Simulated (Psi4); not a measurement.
# SO (sulfur oxide): UCCSD(T)/cc-pVDZ-DK (DKH2, Cholesky decomposition)

Aim: the energy difference between two shapes of SO (sulfur oxide) at UCCSD(T)/cc-pVDZ-DK (DKH2, Cholesky decomposition), from 2 runs. 

The results are computed with Psi4 1.11.

8 further runs of the same task are left out: 4 that didn't finish, 4 set aside as unsound or not needed.

### Step 1. The system as given

SO has 2 atoms, charge 0, and is taken as a triplet. SMILES: `O=S`. The bond length is the measured one.

Bond lengths: O1–S2 1.481 Å.

### Step 2. A single-point energy at UCCSD(T)/cc-pVDZ-DK (DKH2, Cholesky decomposition)

Contents of calc.dat:

```
memory 1.6 GB

molecule {
  0 3
  O
  S 1 1.481087
}

set {
  reference uhf
  scf_type cd
  relativistic dkh
  dkh_order 2
}

energy('ccsd(t)/cc-pVDZ-DK')
print_variables()
```

Launch:

```
psi4 -n 1 calc.dat calc.out
```

calc.out:

```text
[...]
  Running in c2v symmetry.
[...]
  Nuclear repulsion =   45.733088580049674
[...]
  Multiplicity = 3
[...]
  Nalpha       = 13
  Nbeta        = 11
[...]
    Number of basis functions: 32
[...]
   @UHF iter   1:  -473.41774595258954   -5.05213e-01   1.81225e-02 DIIS/ADIIS
[...]
   @UHF iter  14:  -473.48058509937175   -3.41061e-13   8.33563e-09 DIIS
[...]
   @S^2 Observed:                2.037443654E+00
[...]
    Orbital Energies [Eh]
    ---------------------
    Alpha Occupied:
       1A1   -92.345674     2A1   -20.670271     3A1    -9.105505
       1B2    -6.742470     1B1    -6.742470     4A1    -6.732018
       5A1    -1.469850     6A1    -0.950327     2B1    -0.680777
       2B2    -0.680777     7A1    -0.636199     3B2    -0.417314
       3B1    -0.417314
    Alpha Virtual:
       8A1     0.185554     9A1     0.608440     4B1     0.621637
       4B2     0.621637    10A1     0.702280    11A1     0.725617
       1A2     0.725632     5B2     0.814109     5B1     0.814113
      12A1     1.004770     6B2     1.216203     6B1     1.216203
[...]
  @UHF Final Energy:  -473.48058509937175
   => Energetics <=
    Nuclear Repulsion Energy =             45.7330885800496745
    One-Electron Energy =                -744.9227755867808582
    Two-Electron Energy =                 225.7091019073594964
    Total Energy =                       -473.4805850993717513
  UHF NO Occupations:
  HONO-2 :    2 B2 1.9933996
  HONO-1 :    3 B1 1.0000000
[...]
 Multipole Moments:
 ------------------------------------------------------------------------------------
     Multipole            Electronic (a.u.)      Nuclear  (a.u.)        Total (a.u.)
 ------------------------------------------------------------------------------------
 L = 1.  Multiply by 2.5417464519 to convert [e a0] to [Debye]
 Dipole X            :          0.0000000            0.0000000            0.0000000
 Dipole Y            :          0.0000000            0.0000000            0.0000000
 Dipole Z            :          0.7367259            0.0082894            0.7450152
 Magnitude           :                                                    0.7450152
[...]
      * MP2 total energy                      = -473.781200248938660
[...]
      * CCSD total energy                     = -473.792195754759064
[...]
      * CCSD(T) total energy                     = -473.801945356258329
[...]
```

It took 2.8 s on 1 thread of Intel Xeon 6975P-C (Granite Rapids), shared host; peak memory 0.31 GiB.

### Step 3. The distorted shape, same level

Contents of job.py:

```python
import psi4

psi4.set_memory('1600 MB')
psi4.set_num_threads(1)
psi4.core.set_output_file('run.log', False)

geom = psi4.geometry("""
0 3
O
S 1 1.488827
""")

psi4.set_options({
    'reference': 'uhf',
    'scf_type': 'cd',
    'relativistic': 'dkh',
    'dkh_order': 2,
})

E = psi4.energy('ccsd(t)/cc-pVDZ-DK')
print(f'ccsd(t)/cc-pVDZ-DK energy: {E:.10f} Eh')
for k, v in sorted(psi4.core.scalar_variables().items()):
    print(f'{k:45s} {v:18.10f}')
```

Launch:

```
python job.py
```

run.log:

```text
[...]
  Running in c2v symmetry.
[...]
  Nuclear repulsion =   45.495334895028101
[...]
  Multiplicity = 3
[...]
  Nalpha       = 13
  Nbeta        = 11
[...]
    Number of basis functions: 32
[...]
   @UHF iter   1:  -473.41694019993668   -5.22802e-01   1.81813e-02 ADIIS/DIIS
[...]
   @UHF iter  14:  -473.48043367591634   -5.68434e-13   9.90970e-09 DIIS
[...]
   @S^2 Observed:                2.037913073E+00
[...]
    Orbital Energies [Eh]
    ---------------------
    Alpha Occupied:
       1A1   -92.346235     2A1   -20.672104     3A1    -9.105797
       1B2    -6.742780     1B1    -6.742780     4A1    -6.732227
       5A1    -1.466907     6A1    -0.951401     2B1    -0.679647
       2B2    -0.679647     7A1    -0.635073     3B2    -0.418818
       3B1    -0.418818
    Alpha Virtual:
       8A1     0.183420     9A1     0.608309     4B1     0.621998
       4B2     0.621998    10A1     0.699614    11A1     0.725843
       1A2     0.725851     5B2     0.811675     5B1     0.811679
      12A1     1.004618     6B2     1.216268     6B1     1.216269
[...]
  @UHF Final Energy:  -473.48043367591634
   => Energetics <=
    Nuclear Repulsion Energy =             45.4953348950281011
    One-Electron Energy =                -744.4519991129270693
    Two-Electron Energy =                 225.4762305419825736
    Total Energy =                       -473.4804336759164016
  UHF NO Occupations:
  HONO-2 :    2 B2 1.9933111
  HONO-1 :    3 B1 1.0000000
[...]
 Multipole Moments:
 ------------------------------------------------------------------------------------
     Multipole            Electronic (a.u.)      Nuclear  (a.u.)        Total (a.u.)
 ------------------------------------------------------------------------------------
 L = 1.  Multiply by 2.5417464519 to convert [e a0] to [Debye]
 Dipole X            :          0.0000000            0.0000000            0.0000000
 Dipole Y            :          0.0000000            0.0000000            0.0000000
 Dipole Z            :          0.7400568            0.0083327            0.7483896
 Magnitude           :                                                    0.7483896
[...]
      * MP2 total energy                      = -473.781976549265664
[...]
      * CCSD total energy                     = -473.792792471292614
[...]
      * CCSD(T) total energy                     = -473.802680622825505
```

Run time: 2.7 s. Hardware: 1 thread of Intel Xeon 6975P-C (Granite Rapids), shared host; peak memory 0.33 GiB.

### Step 4. Results

At UCCSD(T)/cc-pVDZ-DK (DKH2, Cholesky decomposition):

| quantity | value |
| --- | --- |
| first shape: total energy | -473.80195 Eh |
| first shape: HOMO energy (Hartree–Fock orbitals) (highest over α and β) | -11.36 eV |
| first shape: LUMO energy (Hartree–Fock orbitals) (lowest over α and β) | 1.56 eV |
| first shape: correlation energy | -321.3 mEh |
| first shape: (T) correction | -9.75 mEh |
| first shape: ⟨S²⟩ of the reference determinant | 2.037 |
| first shape: T1 diagnostic | 0.016 |
| distorted shape: total energy | -473.80268 Eh |
| distorted shape: HOMO energy (Hartree–Fock orbitals) (highest over α and β) | -11.40 eV |
| distorted shape: LUMO energy (Hartree–Fock orbitals) (lowest over α and β) | 1.51 eV |
| distorted shape: correlation energy | -322.2 mEh |
| distorted shape: (T) correction | -9.89 mEh |
| distorted shape: ⟨S²⟩ of the reference determinant | 2.038 |
| distorted shape: T1 diagnostic | 0.016 |
| energy change with the atoms displaced | -0.020 eV |

With the atoms displaced the energy falls by 0.02 eV (0.5 kcal/mol). The first shape isn't relaxed at this level, so the change isn't measured from a minimum. The triples (first shape) make up 3.0 % of the correlation energy. The triples (distorted shape) make up 3.1 % of the correlation energy.
